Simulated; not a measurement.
Input file for the program: R-CAM-B3LYP/def2-TZVPPD on BCl3 (SMILES ClB(Cl)Cl) with ghost functions. Files ending in .json are basis or fitting sets from the Basis Set Exchange.

Input:
```yaml
crystal:
  periodic: [false, false, false]
  atoms:
    - {symbol: Cl, position_ang: [0.68045160, -1.51242531, 0.89708230]}
    - {symbol: B, position_ang: [-0.10446912, 0.09061121, 1.33205578]}
    - {symbol: Cl, position_ang: [0.84588839, 1.54141302, 0.76787511]}
    - {symbol: Cl, position_ang: [-1.86355206, 0.18960138, 0.86069609]}
basis:
  gaussian:
    orbitals: def2-TZVPPD.json
    ghost_atoms:
      - {symbol: C, position_ang: [-0.91884892, -0.80732252, 3.66728886]}
      - {symbol: O, position_ang: [-0.07916389, 0.15158716, 2.96169825]}
      - {symbol: C, position_ang: [1.22840797, 0.26529021, 3.59395508]}
      - {symbol: H, position_ang: [-0.98370649, -0.47437597, 4.69983166]}
      - {symbol: H, position_ang: [-0.46926567, -1.79613083, 3.59422944]}
      - {symbol: H, position_ang: [-1.88988333, -0.78751666, 3.19042376]}
      - {symbol: H, position_ang: [1.05763885, 0.54393433, 4.63048741]}
      - {symbol: H, position_ang: [1.76778016, 1.04083453, 3.06641236]}
      - {symbol: H, position_ang: [1.74549039, -0.68968425, 3.51736176]}
hamiltonian:
  xc: {name: CAM-B3LYP}
scf: {lower_state_search: off}
```

It printed:

```
WARN dft: RAYON_NUM_THREADS=6 ignored (pool sized by the plan → 6); use --threads N
Functional definition: CAM-B3LYP
these checks for a lower state are left out or cut short: stability, starts, cluster_reference, orbital_swaps, neighbouring_geometries, increment
integrals: 0.99 GiB planned
1973 factors; their error is unknown
integrals: 1.04 GiB planned
579 factors; integrals over basis functions are off by at most 4.0e-5 eV
mean field: 5.54 GiB planned
mean field evaluation 1: about -38247.5236 eV, gradient 1.8e1 eV
mean field evaluation 2: about -38247.5324 eV, gradient 2.1e1 eV
mean field evaluation 4: about -38248.4501 eV, gradient 9.1e-1 eV
mean field evaluation 8: about -38248.5276 eV, gradient 1.1e-1 eV
mean field evaluation 16: about -38248.5276 eV, gradient 6.1e-6 eV
mean field -38248.52761406 eV, -1405.6074640335 hartree, gradient 6.1e-6 eV, S^2 0.000000; 0 other end points of the search recorded, 0 dependent functions left out
reference -38248.52776700 eV, -1405.6074696539 hartree; 28, 28 occupied and 378, 378 virtual orbitals, 1973 factors
Total energy: -38248.52776700 eV, -1405.6074696539 hartree
Checks for a lower state left out: stability, starts, cluster_reference, orbital_swaps, neighbouring_geometries, increment
```

Self-consistency was reached.

Cost: roughly 25 core-seconds.
